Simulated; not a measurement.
We consider chalcopyrite ZnGeP2, described by r²SCAN (plane waves, PAW).

Settings: plane-wave cutoff 600 eV, 10×10×10 k mesh, Fermi–Dirac smearing 0.01 eV, scalar-relativistic PAW data made under PBE.

Starting structure:

```
CELL_PARAMETERS angstrom
     -2.73000     2.73000     5.35500
      2.73000    -2.73000     5.35500
      2.73000     2.73000    -5.35500
ATOMIC_POSITIONS crystal
  Zn 0.00000 0.00000 0.00000
  Zn 0.75000 0.25000 0.50000
  Ge 0.50000 0.50000 0.00000
  Ge 0.25000 0.75000 0.50000
  P  0.87500 0.86700 0.49200
  P  0.13300 0.62500 0.00800
  P  0.37500 0.38300 0.50800
  P  0.61700 0.12500 0.99200
```

Task: Into what structure does the relaxation of cell and atoms lead at this level, with the symmetry of the start kept?

Result: The volume decreases by 0.3 %; final space group I-42d.
```
CELL_PARAMETERS angstrom
     -2.72338     2.72338     5.36520
      2.72338    -2.72338     5.36520
      2.72338     2.72338    -5.36520
ATOMIC_POSITIONS crystal
  Zn 0.00000 0.00000 0.00000
  Zn 0.75000 0.25000 0.50000
  Ge 0.50000 0.50000 0.00000
  Ge 0.25000 0.75000 0.50000
  P  0.87500 0.87082 0.49582
  P  0.12918 0.62500 0.00418
  P  0.37500 0.37918 0.50418
  P  0.62082 0.12500 0.99582
```
